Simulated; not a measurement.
System: CH7Si2 (charge 0, doublet). It need not be the lowest isomer of its formula. 
Structure (B3LYP-D3(BJ)/def2-TZVP minimum search):
```xyz
10

C     -1.6848    -0.9066     0.5862
Si    -0.6609     0.5072    -0.1236
Si     1.6254     0.0451    -0.2256
H     -2.7427    -0.6355     0.6099
H     -1.3687    -1.1417     1.6035
H     -1.5756    -1.8070    -0.0202
H     -0.8386     1.7252     0.7069
H     -1.1199     0.8208    -1.5004
H      1.9845    -1.0828    -1.1258
H      2.2679    -0.1717     1.0978
```
Charge 0, spin multiplicity 2.


Wanted: enthalpy of formation at 298 K (from the atomisation energy, B3LYP-D3(BJ)/def2-TZVP harmonic zero-point and thermal terms from the program, and the atoms' enthalpies of formation in the G2/97 table, which holds older values for B and Si; no spin-orbit terms, and no core term in the frozen-core levels), in kJ/mol. Cores are frozen in the correlated levels unless marked. Open shells are spin-unrestricted. Spin-orbit coupling is left out. No relativistic terms. The coupled-cluster limit lacks core correlation, which all-electron functionals hold. CBS(X,Y): correlation extrapolated as X^-3; Hartree-Fock from the larger set.

```json
[
 {"level": "PBE-D3(BJ)/def2-TZVPD", "program": "unnamed code + dftd3", "enthalpy of formation at 298 K (kJ/mol)": "161.8"}
]
```

Q: What does CCSD(T)/CBS(aug-cc-pV(T+d)Z,aug-cc-pV(Q+d)Z) give?

A: 154.3 kJ/mol, so PBE-D3(BJ)/def2-TZVPD differs from it by 7.5 kJ/mol.
